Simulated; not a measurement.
Rock-salt CaO: band gap by level of theory

No measured gap is used here.

```json
[
 {"level (code)": "LDA", "value (eV)": "(withheld)", "cell (Å³/atom)": "13.92"},
 {"level (code)": "PBE", "value (eV)": "3.66 (indirect)", "cell (Å³/atom)": "13.92"},
 {"level (code)": "revPBE", "value (eV)": "3.74 (indirect)", "cell (Å³/atom)": "14.48"},
 {"level (code)": "RPBE", "value (eV)": "3.76 (indirect)", "cell (Å³/atom)": "13.92"},
 {"level (code)": "PBEsol-D3(BJ)", "value (eV)": "(withheld)", "cell (Å³/atom)": "13.16"},
 {"level (code)": "r²SCAN-D4", "value (eV)": "4.20 (indirect)", "cell (Å³/atom)": "13.69"},
 {"level (code)": "LC-ωPBE", "value (eV)": "10.79 (indirect)", "cell (Å³/atom)": "13.83"},
 {"level (code)": "PBE0", "value (eV)": "6.05 (indirect)", "cell (Å³/atom)": "13.92"},
 {"level (code)": "Hartree–Fock", "value (eV)": "13.97 (indirect)", "cell (Å³/atom)": "13.92"},
 {"level (code)": "G0W0@PBE+SOC", "value (eV)": "(withheld)", "cell (Å³/atom)": "13.92"},
 {"level (code)": "G0W0@PBE0", "value (eV)": "7.14 (indirect)", "cell (Å³/atom)": "13.92"}
]
```

**Question.** What belongs in the gaps?

**Answer.** 
- LDA, value (eV): 3.49 (indirect)
- PBEsol-D3(BJ), value (eV): 3.53 (indirect)
- G0W0@PBE+SOC, value (eV): 6.11

Computed values are for a static lattice.  G0W0@PBE+SOC: spin–orbit coupling enters as the shift of the gap found with a semilocal functional. G0W0@PBE0: GW on a hybrid start was not checked against another program. Values are at the measured cell; revPBE at the level's own relaxed cell; PBEsol-D3(BJ) at the level's own equilibrium cell; r²SCAN-D4 at the level's own relaxed cell; LC-ωPBE at the level's own equilibrium cell. Cutoffs and k meshes differ between the levels. The program's density-functional and Hartree–Fock values are scalar-relativistic unless marked +SOC, with PAW data made under PBE.
